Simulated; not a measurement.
Born–Oppenheimer molecular dynamics of C2H7B (10 atoms, charge 0, multiplicity 1). It starts from a relaxed structure.

Method: RKS r2SCAN-D4/def2-SVP.

* ensemble: NVT, Nosé–Hoover chain
* time step: 0.5 fs
* steps asked: 150
* set temperature: 2000 K
* thermostat: time constant 20 fs, chain length 5
* seed: 734510

Frames 2.5 fs apart, positions in Å, forces in eV/Å.

Velocities at 45 fs (Å/ps):

```
B 2.05 10.57 -10.78
H -32.11 10.02 20.68
C 0.99 -2.30 -0.98
H -3.90 22.73 -26.84
H 14.52 -29.43 41.30
H -11.97 -33.34 -14.01
C 2.13 -1.64 22.61
H 4.70 49.09 -73.60
H -42.93 -49.29 -25.27
H 12.53 -36.27 -64.44
```

```xyz
10
Properties=species:S:1:pos:R:3:forces:R:3 time_fs=45 energy_less_start_eV=1.723 T=1727
B -0.018 0.052 0.021 -0.53 1.63 0.23
H -0.149 0.154 1.455 0.28 -0.31 -3.14
C 1.326 0.058 -0.797 1.53 -3.25 0.75
H 1.360 -0.763 -1.566 -0.95 0.15 0.17
H 1.791 0.791 -1.418 -0.26 1.75 -0.25
H 2.180 -0.352 -0.226 0.14 0.49 0.53
C -1.299 -0.017 -0.884 -2.02 -3.31 1.04
H -1.416 -1.133 -0.381 0.22 1.43 -0.69
H -2.268 0.323 -0.506 -0.12 0.54 0.60
H -1.613 -0.330 -1.944 1.72 0.87 0.76
10
Properties=species:S:1:pos:R:3:forces:R:3 time_fs=47.5 energy_less_start_eV=2.111 T=1432
B -0.014 0.083 -0.004 -0.52 1.64 1.33
H -0.218 0.170 1.411 0.68 -0.26 -2.92
C 1.331 0.042 -0.797 0.78 -3.33 0.75
H 1.321 -0.703 -1.629 -0.89 0.02 0.09
H 1.833 0.789 -1.334 0.25 2.40 -0.58
H 2.156 -0.424 -0.242 0.23 0.22 0.69
C -1.300 -0.028 -0.829 -3.05 1.25 -4.13
H -1.400 -1.008 -0.567 -0.20 -4.38 1.56
H -2.368 0.216 -0.554 1.09 0.63 0.40
H -1.526 -0.383 -2.054 1.62 1.81 2.81
10
Properties=species:S:1:pos:R:3:forces:R:3 time_fs=50 energy_less_start_eV=1.157 T=2438
B -0.013 0.124 -0.024 -0.58 0.73 0.51
H -0.248 0.172 1.199 0.79 0.12 -0.49
C 1.341 0.011 -0.794 1.61 0.02 -0.78
H 1.229 -0.639 -1.688 -0.32 0.06 0.10
H 1.878 0.912 -1.273 -1.12 -0.64 0.94
H 2.143 -0.484 -0.220 0.02 0.13 0.25
C -1.316 -0.035 -0.792 -2.36 -0.84 -4.43
H -1.390 -1.097 -0.682 0.27 -2.11 1.15
H -2.412 0.144 -0.578 1.18 0.69 0.42
H -1.343 -0.331 -2.005 0.53 1.84 2.33
10
Properties=species:S:1:pos:R:3:forces:R:3 time_fs=52.5 energy_less_start_eV=1.521 T=2210
B -0.015 0.170 -0.043 0.36 -0.63 -4.42
H -0.237 0.183 0.978 -0.05 0.62 6.13
C 1.359 -0.021 -0.794 0.58 1.78 -0.85
H 1.116 -0.569 -1.740 0.52 0.12 0.40
H 1.865 1.009 -1.163 -1.17 -2.00 0.88
H 2.131 -0.537 -0.184 -0.22 0.10 -0.32
C -1.344 -0.047 -0.775 0.44 -4.30 -1.75
H -1.367 -1.317 -0.726 0.39 2.63 0.70
H -2.394 0.113 -0.576 -0.31 0.78 0.44
H -1.123 -0.171 -1.830 -0.55 0.90 -1.21
10
Properties=species:S:1:pos:R:3:forces:R:3 time_fs=55 energy_less_start_eV=1.603 T=2210
B -0.016 0.214 -0.081 -0.32 -1.63 1.08
H -0.217 0.229 1.053 0.76 0.81 2.08
C 1.379 -0.046 -0.798 -1.50 1.56 -0.30
H 1.032 -0.492 -1.771 1.19 -0.04 0.42
H 1.786 0.998 -1.002 -0.09 -0.96 -0.01
H 2.107 -0.586 -0.163 -0.19 -0.07 -0.48
C -1.370 -0.080 -0.767 2.10 -4.30 -0.40
H -1.322 -1.400 -0.730 0.10 3.53 0.12
H -2.389 0.128 -0.549 -0.87 0.80 0.24
H -0.925 0.050 -1.718 -1.19 0.31 -2.73
10
Properties=species:S:1:pos:R:3:forces:R:3 time_fs=57.5 energy_less_start_eV=1.868 T=2037
B -0.018 0.249 -0.116 -0.60 -2.10 5.14
H -0.157 0.324 1.266 0.84 0.69 -2.14
C 1.393 -0.064 -0.803 -3.26 -0.41 0.58
H 1.015 -0.417 -1.780 1.28 -0.32 -0.19
H 1.703 0.941 -0.837 1.31 1.87 -0.62
H 2.072 -0.640 -0.169 0.04 -0.27 -0.28
C -1.387 -0.133 -0.762 2.56 0.14 -2.26
H -1.270 -1.284 -0.727 -0.20 1.41 -0.53
H -2.424 0.188 -0.508 0.89 0.14 -0.19
H -0.804 0.286 -1.743 -2.85 -1.15 0.48
10
Properties=species:S:1:pos:R:3:forces:R:3 time_fs=60 energy_less_start_eV=2.859 T=1148
B -0.024 0.274 -0.124 -0.17 -2.09 4.91
H -0.047 0.460 1.371 0.32 0.36 -3.03
C 1.391 -0.083 -0.806 -2.80 1.34 1.35
H 1.072 -0.358 -1.802 0.95 -0.39 -0.83
H 1.686 0.969 -0.703 1.00 0.35 -0.64
H 2.038 -0.709 -0.193 0.16 -0.20 -0.14
C -1.392 -0.182 -0.768 0.79 10.88 -1.70
H -1.222 -1.127 -0.754 0.69 -7.27 -0.92
H -2.412 0.256 -0.476 1.58 -0.81 -0.32
H -0.842 0.462 -1.752 -2.51 -2.17 1.32
10
Properties=species:S:1:pos:R:3:forces:R:3 time_fs=62.5 energy_less_start_eV=1.729 T=2301
B -0.030 0.287 -0.106 0.50 -2.02 3.63
H 0.084 0.621 1.299 -0.29 -0.09 -2.84
C 1.375 -0.096 -0.802 -1.61 2.84 1.11
H 1.188 -0.320 -1.865 0.65 -0.06 0.05
H 1.729 1.018 -0.606 0.33 -1.81 -0.89
H 2.011 -0.790 -0.226 -0.04 0.26 -0.20
C -1.391 -0.189 -0.782 2.96 3.14 -1.02
H -1.150 -1.280 -0.836 -0.89 0.57 -0.71
H -2.318 0.281 -0.459 -0.41 -0.76 0.40
H -1.029 0.514 -1.689 -1.20 -2.07 0.48
10
Properties=species:S:1:pos:R:3:forces:R:3 time_fs=65 energy_less_start_eV=1.608 T=2533
B -0.034 0.290 -0.067 0.82 -1.89 0.14
H 0.201 0.781 1.062 -0.75 -0.08 -0.67
C 1.351 -0.096 -0.793 -0.11 2.04 -0.14
H 1.345 -0.286 -1.925 -0.08 0.16 1.40
H 1.796 0.970 -0.559 0.19 -1.74 -0.78
H 1.982 -0.859 -0.272 -0.25 0.57 -0.12
C -1.376 -0.178 -0.801 3.25 -3.04 2.06
H -1.121 -1.448 -0.960 -1.49 3.94 0.10
H -2.247 0.263 -0.415 -2.13 -0.62 1.40
H -1.288 0.457 -1.613 0.55 0.66 -3.39
10
Properties=species:S:1:pos:R:3:forces:R:3 time_fs=67.5 energy_less_start_eV=1.404 T=2819
B -0.034 0.281 -0.028 0.13 -2.51 -5.00
H 0.280 0.952 0.792 -0.36 1.73 3.00
C 1.326 -0.085 -0.785 0.86 -0.23 -0.78
H 1.498 -0.243 -1.909 -1.03 -0.01 1.19
H 1.879 0.827 -0.556 0.82 0.29 -0.03
H 1.937 -0.897 -0.324 -0.23 0.26 0.22
C -1.345 -0.178 -0.811 -0.22 -1.30 1.57
H -1.178 -1.397 -1.081 -1.05 3.35 0.69
H -2.278 0.201 -0.297 0.22 -1.52 0.17
H -1.532 0.416 -1.703 0.87 -0.06 -1.04
10
Properties=species:S:1:pos:R:3:forces:R:3 time_fs=70 energy_less_start_eV=1.811 T=2486
B -0.032 0.260 -0.012 1.11 1.04 -3.85
H 0.329 1.203 0.662 -1.34 -0.39 1.15
C 1.304 -0.076 -0.779 1.61 -0.90 0.27
H 1.594 -0.202 -1.831 -1.44 -0.38 -0.67
H 2.011 0.693 -0.553 0.84 1.18 0.68
H 1.879 -0.922 -0.365 -0.16 -0.44 0.51
C -1.316 -0.185 -0.814 -4.20 4.01 0.82
H -1.294 -1.167 -1.169 0.02 -2.28 -0.31
H -2.304 0.053 -0.168 1.68 -1.09 -1.20
H -1.722 0.378 -1.857 1.88 -0.76 2.61
10
Properties=species:S:1:pos:R:3:forces:R:3 time_fs=72.5 energy_less_start_eV=2.694 T=1673
B -0.025 0.245 -0.019 1.31 3.87 -2.90
H 0.303 1.437 0.609 -1.63 -2.54 0.09
C 1.292 -0.070 -0.772 4.08 0.15 1.84
H 1.608 -0.180 -1.788 -1.33 -0.43 -1.75
H 2.182 0.616 -0.516 -1.26 -0.18 0.35
H 1.808 -0.970 -0.378 -0.36 -0.52 0.34
C -1.306 -0.172 -0.811 -4.46 3.35 1.15
H -1.416 -1.063 -1.283 0.70 -4.17 -0.94
H -2.238 -0.158 -0.102 1.07 0.16 -1.12
H -1.806 0.301 -1.873 1.87 0.32 2.94
```

Of the whole run (75 fs, mean temperature of the second half 1974 K): The conserved energy stayed within 2.9 meV per atom of its start (net change 1.9 meV per atom), so the integration is sound. A run of 0.075 ps of so small a system gives no equilibrium averages.

Run time: 12 min on 1 thread of Arm Neoverse N1, on a shared host, peak memory 0.14 GiB.
